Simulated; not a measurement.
Pulling on the C1–H2 bond in CH4 (SMILES C) (multiplicity 1 held, fragments rigid). Energies count from the point at 1.089 Å.
Geometry at that point (charge 0, multiplicity 1):
```xyz
5

C      0.00000     0.00000     0.00000
H     -0.71002    -0.27341    -0.77939
H      0.12630     1.08177     0.01283
H     -0.37573    -0.33315     0.96653
H      0.95944    -0.47521    -0.19997
```

Signs of static correlation in 6-31G, with CASSCF(2,2), from runs.

```
R (Å)  T1 of restricted CCSD  ⟨S²⟩ of UHF  largest double amplitude of restricted CCSD  weight of the CASSCF reference in MRCISD  CASSCF natural occupations
-----  ---------------------  -----------  -------------------------------------------  ----------------------------------------  --------------------------
0.871                  0.004        0.000                                        0.046                                     0.958                   1.99 0.01
0.980                  0.004        0.000                                        0.045                                     0.957                   1.99 0.01
1.089                  0.004        0.000                                        0.045                                     0.957                   1.98 0.02
1.198                  0.004        0.000                                        0.054                                     0.957                   1.97 0.03
1.307                  0.006        0.000                                        0.058                                     0.957                   1.96 0.04
1.470                  0.008        0.000                                        0.113                                     0.956                   1.94 0.06
1.634                  0.011        0.000                                        0.165                                     0.956                   1.91 0.09
1.906                  0.017        0.543                                        0.259                                     0.956                   1.82 0.18
2.178                      …        0.799                                        0.365                                     0.956                   1.70 0.30
2.505                      …        0.927                                        0.506                                     0.956                   1.52 0.48
2.941                  0.057        0.986                                        0.684                                     0.956                   1.30 0.70
3.485                  0.070        1.004                                        0.847                                     0.956                   1.14 0.86
```

### Question
Complete the blanks.

### Answer

- 2.178, T1 of restricted CCSD: 0.026
- 2.505, T1 of restricted CCSD: 0.040

Doubts at one or more of the structures used: a restricted determinant that unrestricted orbitals would lower (R-CCSD(T)/6-31G); other coupled-cluster roots lie near (R-CCSD(T)/6-31G); T1 above 0.05 (R-CCSD(T)/6-31G, U-CCSD(T)/6-31G); a spin-contaminated determinant (U-CCSD(T)/6-31G).
